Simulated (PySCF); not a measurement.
Isomers of C6H6N2, one GFN2-xTB conformer each. Single-point energies are computed at PBE0/pcSseg-1 (PySCF, gas phase, no added dispersion term), electronic only.

```tsv
SMILES	GFN2-xTB relative energy (kcal/mol)
C=Nc1ccccn1	20.6
CC#Cc1cc[nH]n1	41.9
C/C(=C/C#N)CC#N	55.0
c1cc2[nH]ccc2[nH]1	0.0
C=C[C@H](C#N)CC#N	65.1
```

Conformers: `[CH2:1]=[N:2][c:3]1[cH:4][cH:5][cH:6][cH:7][n:8]1` with C1–N2–C3–C4 -146°; `[CH3:1]/[C:2](=[CH:3]/[C:4]#[N:5])[CH2:6][C:7]#[N:8]` with C1–C2–C6–C7 -65°; `[CH2:1]=[CH:2][C@H:3]([C:4]#[N:5])[CH2:6][C:7]#[N:8]` with C1–C2–C3–C4 -122°, C2–C3–C6–C7 -62°.

Problem. What does PBE0/pcSseg-1 give for the same structures?

Solution. 
| SMILES | PBE0/pcSseg-1 E (Eh) | PBE0/pcSseg-1 (kcal/mol) | GFN2-xTB (kcal/mol) | point group |
| --- | --- | --- | --- | --- |
| c1cc2[nH]ccc2[nH]1 | -341.28993 | 0.0 | 0.0 | C2h |
| C=Nc1ccccn1 | -341.27984 | 6.3 | 20.6 | C1 |
| C/C(=C/C#N)CC#N | -341.25519 | 21.8 | 55.0 | C1 |
| C=C[C@H](C#N)CC#N | -341.24020 | 31.2 | 65.1 | C1 |
| CC#Cc1cc[nH]n1 | -341.23014 | 37.5 | 41.9 | near Cs |

Both levels put the same isomer lowest; measured from each level's own lowest isomer, the values differ by up to 33.9 kcal/mol (C=C[C@H](C#N)CC#N: 65.1 against 31.2). As drawn, the highest has a C≡C bond and an N–N linkage, which the lowest lacks.

Problem. Which frontier levels, dipoles and rotational constants go with these structures?

Solution. 
| SMILES | HOMO (eV, PBE0/pcSseg-1) | LUMO (eV) | dipole (D) | A, B, C (MHz) |
| --- | --- | --- | --- | --- |
| c1cc2[nH]ccc2[nH]1 | -5.21 | 0.84 | 0.00 | 5287, 2222, 1565 |
| C=Nc1ccccn1 | -6.95 | -1.39 | 1.51 | 5466, 1715, 1325 |
| C/C(=C/C#N)CC#N | -8.35 | -1.85 | 4.95 | 3087, 1437, 1073 |
| C=C[C@H](C#N)CC#N | -8.63 | -0.82 | 0.63 | 3163, 1485, 1063 |
| CC#Cc1cc[nH]n1 | -6.54 | 0.02 | 1.84 | 9046, 1016, 918.9 |

Time and hardware: 5 timed runs behind this (PBE0/pcSseg-1 NMR shielding; inputs of 14 atoms) took 20 to 37 s of wall time each (median 24 s), on one thread of Arm Neoverse V1 (where recorded). Some hosts were shared, so the times are rough.
